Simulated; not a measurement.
**HO+ (singlet): trial inputs and their diagnosis at distance O1–H2 = 2.867 Å**

2 inputs are run for HO+ (singlet) as typed; the log has to tell whether the result can be used and what must change.

Method: the settings change from run to run; program: unnamed code, Gaussian basis.

### Step 1. The system

The geometry derives from a PBE0/def2-TZVP stationary point (not a proven minimum). One bond is set to the value named and the two fragments are kept rigid.

2 atoms, charge 1, spin multiplicity 1.

Atoms are counted from 1 here; the program's logs count them from 0.

No contacts short enough for the rule that draws bonds.

### Step 2. Attempt 1

in.yaml reads:

```yaml
crystal:
  periodic: [false, false, false]
  atoms:
    - {symbol: O, position_ang: [0.000000, 0.000000, 0.000000]}
    - {symbol: H, position_ang: [0.000000, 0.000000, 2.867000]}
basis:
  gaussian: {orbitals: "6-31G*", fitting: {mean_field: def2-universal-jkfit}}
total_charge: 1
correlation: {method: fic_mrcisd_q, electrons: all, active_space: {window: {electrons: 2, orbitals: 2}, places: [1, 2]}}
```

Run with:

```sh
$ dft run in.yaml --threads 1 --pin off --events-out ev --progress --plain --max-ram 2393MiB
```

The log of the run:

```text
Error: invalid value for `correlation.active_space`: name one of window, places and ras
```

Wall time 0.03 s (1 thread of Intel Xeon at 2.50GHz, shared host).

What is wrong: The run was refused. The active space is defined twice. Fix: keep one definition.

### Step 3. Attempt 2

in.yaml reads:

```yaml
crystal:
  periodic: [false, false, false]
  atoms:
    - {symbol: O, position_ang: [0.000000, 0.000000, 0.000000]}
    - {symbol: H, position_ang: [0.000000, 0.000000, 2.867000]}
basis:
  gaussian: {orbitals: 6-31G}
total_charge: 1
correlation: {method: fic_mrcisd_q, electrons: outside_noble_gas, active_space: {window: {electrons: 2, orbitals: 2}, places: [1, 2]}}
scf: {lower_state_search: full}
```

Same command.

The log of the run:

```text
Error: invalid value for `correlation.active_space`: name one of window, places and ras
```

Wall time 0.03 s (1 thread of Intel Xeon at 2.50GHz, shared host).

What is wrong: The run was refused. The active space is defined twice. Cure: keep one definition.

### Step 4. How the runs ended

```csv
attempt,level,ended,cause,time
1,"MRCISD+Q(2,2)/6-31G*",refused,the active space is defined twice,0.03 s
2,"MRCISD+Q(2,2)/6-31G",refused,the active space is defined twice,0.03 s
```

2 refused.
